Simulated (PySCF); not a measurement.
Gas-phase reaction: 4 C₃H₄ (propyne) = 4 C₂H₂ (acetylene) + C₄H₈ (1-butene)

Computed with PySCF and rigid-rotor harmonic-oscillator thermochemistry at 1 bar. Table values come from the NASA 1993 polynomials. S°(298 K) at PBE0/def2-TZVP differs from the NASA 1993 table for C₄H₈ (1-butene) (-15 J/mol/K); whether the harmonic model or the table's entry is off was not settled. † marks an energy on the PBE0/def2-TZVP geometry and frequencies; other levels use their own. 6-31G* has spherical d functions here. All species are closed-shell singlets. B3LYP is the form with VWN-RPA correlation. For this reaction the table lies outside the span of B3LYP, M06-2X, MP2, PBE0, r2SCAN, ωB97M-V, ωB97X-V in their largest bases here; which side is off was not settled. The harmonic model lacks anharmonicity and excited electronic states, which grow with temperature; levels with a mode under 35 cm⁻¹ are left out. Internal rotation in C₄H₈ (1-butene) is treated as a harmonic vibration of one conformer, which makes the entropy rough.

| level | ΔH°(298 K), kJ | minus table | ΔG°(600 K), kJ |
|---|---|---|---|
| table | 174.2 | - | 101.3 |
| B3LYP/6-31G* | 222.9 | 48.7 | 155.2 |
| HF/6-31G* | 201.5 | 27.3 | 135.9 |
| PBE0/def2-TZVP | 222.1 | 47.9 | 155.9 |
| r2SCAN/def2-TZVP† | 209.9 | 35.7 | 143.7 |
| ωB97X-V/def2-TZVP† | 200.4 | 26.2 | 134.2 |
